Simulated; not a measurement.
A run for the program: R-CCSD(T)/aug-cc-pV(T+d)Z on H2S (SMILES S) with ghost functions, monomers drawn apart or pushed together. Files ending in .json are basis or fitting sets from the Basis Set Exchange.

Input:
```yaml
crystal:
  periodic: [false, false, false]
  atoms:
    - {symbol: S, position_ang: [0.21904765, 0.02306503, -0.80221055]}
    - {symbol: H, position_ang: [0.31103920, -0.04992053, 0.53737774]}
    - {symbol: H, position_ang: [-0.01054650, -1.29399874, -0.92292390]}
basis:
  gaussian:
    orbitals: aug-cc-pV_T+d_Z.json
    ghost_atoms:
      - {symbol: C, position_ang: [0.71941046, -0.16359354, 5.94275244]}
      - {symbol: N, position_ang: [0.61819142, -0.21826395, 4.80333355]}
      - {symbol: H, position_ang: [0.81336509, -0.11299037, 7.00444023]}
magnetization: {spin_polarized: false}
correlation: {method: ccsd_t, electrons: outside_noble_gas}
scf: {lower_state_search: off}
```

The log:

```
WARN dft: RAYON_NUM_THREADS=2 ignored (pool sized by the plan → 2); use --threads N
Functional definition: HF
these checks for a lower state are left out or cut short: stability, starts, cluster_reference, orbital_swaps, neighbouring_geometries, increment
integrals: 0.98 GiB planned
1237 factors; integrals over basis functions are off by at most 1.4e-3 eV
mean field: 0.49 GiB planned
mean field evaluation 1: about -10849.0307 eV, gradient 1.1e1 eV
mean field evaluation 2: about -10849.0323 eV, gradient 1.1e1 eV
mean field evaluation 4: about -10849.5954 eV, gradient 1.4e0 eV
mean field evaluation 8: about -10849.6101 eV, gradient 2.6e-5 eV
mean field -10849.61012601 eV, -398.7158180009 hartree, gradient 2.8e-6 eV, S^2 0.000000; 0 other end points of the search recorded, 0 dependent functions left out
5 core orbitals not correlated
reference -10849.61012601 eV, -398.7158180009 hartree; 4, 4 occupied and 207, 207 virtual orbitals, 1237 factors
second order -5.30945803 eV of doubles, -0.00000000 eV of singles
coupled cluster: 2.90 GiB planned
cycle   1  -5.78196237 eV  change   -4.7e-1 eV  update   5.0e-2
cycle   2  -5.95266515 eV  change   -1.7e-1 eV  update   1.6e-2
cycle   3  -5.96355074 eV  change   -1.1e-2 eV  update   4.3e-3
cycle   4  -5.96254360 eV  change    1.0e-3 eV  update   1.3e-3
cycle   5  -5.96207628 eV  change    4.7e-4 eV  update   3.1e-4
cycle   6  -5.96201291 eV  change    6.3e-5 eV  update   1.0e-4
cycle   7  -5.96201785 eV  change   -4.9e-6 eV  update   2.9e-5
cycle   8  -5.96201609 eV  change    1.8e-6 eV  update   9.5e-6
perturbative correction -0.23703645 eV, -0.0087109289 hartree
Total energy: -10855.80917855 eV, -398.9436289801 hartree
Checks for a lower state left out: stability, starts, cluster_reference, orbital_swaps, neighbouring_geometries, increment
```

Self-consistency was reached.

Cost: about 40 core-seconds (a rough figure).
